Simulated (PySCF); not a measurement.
A series of substituents X on one scaffold: ethyl-X. All species are isolated molecules in the gas phase. One relaxed conformer stands for each flexible species; it need not be the lowest. Strings in code marks are SMILES.

All values below come from PBE-D3(BJ)/def2-TZVP // B3LYP-D3(BJ)/def2-TZVP run with PySCF 2.14.0. 

A: X = mercapto (`CCS` (C–C–S–H torsion 62°))
B: X = H (`CC`)
C: X = amino (`C(C)N`)
D: X = methoxy (`O(C)CC` (C–C–O–C torsion 73°))
E: X = propynyl (`CC#CCC`)
F: X = cyclopropyl (`CCC1CC1` (C–C–C–C torsion 155°))

Which member has the lowest HOMO–LUMO gap?

A (5.08 eV); next is C (5.59 eV).
